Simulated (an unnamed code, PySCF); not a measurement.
Species: C$_{2}$H$_{3}$Cl$_{2}$ (charge 0, doublet). It need not be the lowest isomer of its formula. SMILES: C([CH]Cl)Cl
Structure (B3LYP-D3(BJ)/def2-TZVP (unnamed code) minimum search):
```xyz
7

C      0.5824    -0.7859     0.4126
C     -0.8011    -0.4146     0.6569
Cl    -1.6377     0.1690    -0.9037
Cl     1.7993     0.4070     0.3901
H      0.8612    -1.7377    -0.0133
H     -0.9041     0.4150     1.3491
H     -1.3931    -1.2668     0.9784
```
Charge 0, spin multiplicity 2.


Quantity: enthalpy of formation at 298 K (from the atomisation energy, B3LYP-D3(BJ)/def2-TZVP harmonic zero-point and thermal terms from PySCF, and the atoms' enthalpies of formation in the G2/97 table; no spin-orbit terms, and no core term in the frozen-core levels), in kcal/mol. Correlated levels leave the core frozen unless marked. UHF or UKS for open shells. Spin-orbit coupling is left out. Non-relativistic. The coupled-cluster limit lacks core correlation, which all-electron functionals hold. Basis-set limits of correlation are two-point, X^-3; Hartree-Fock from the larger set. [CCSD(T)-MP2]/basis is that difference in the basis named.

| level | program | enthalpy of formation at 298 K (kcal/mol) | minus last row |
|---|---|---|---|
| HF/6-31G* | unnamed code | 171.2 | 158.5 |
| r2SCAN0/def2-TZVPD | unnamed code | 13.9 | 1.2 |
| B2GP-PLYP/def2-TZVPD | unnamed code | 21.4 | 8.7 |
| RPA@PBE/cc-pV(T+d)Z | unnamed code | 63.6 | 50.9 |
| RI-MP2/aug-cc-pV(Q+d)Z | unnamed code | 6.1 | -6.6 |
| RI-MP2/CBS(aug-cc-pV(T+d)Z,aug-cc-pV(Q+d)Z) | unnamed code | 0.9 | -11.8 |
| SCS-MP2/6-31G* | unnamed code | 65.3 | 52.6 |
| SCS-MP2/cc-pV(D+d)Z | unnamed code | 58.1 | 45.4 |
| CCSD/6-31G* | unnamed code | 71.1 | 58.4 |
| RI-MP2/CBS(aug-cc-pV(T+d)Z,aug-cc-pV(Q+d)Z)+[CCSD(T)-MP2]/aug-cc-pV(T+d)Z | unnamed code | 12.7 | 0.0 |
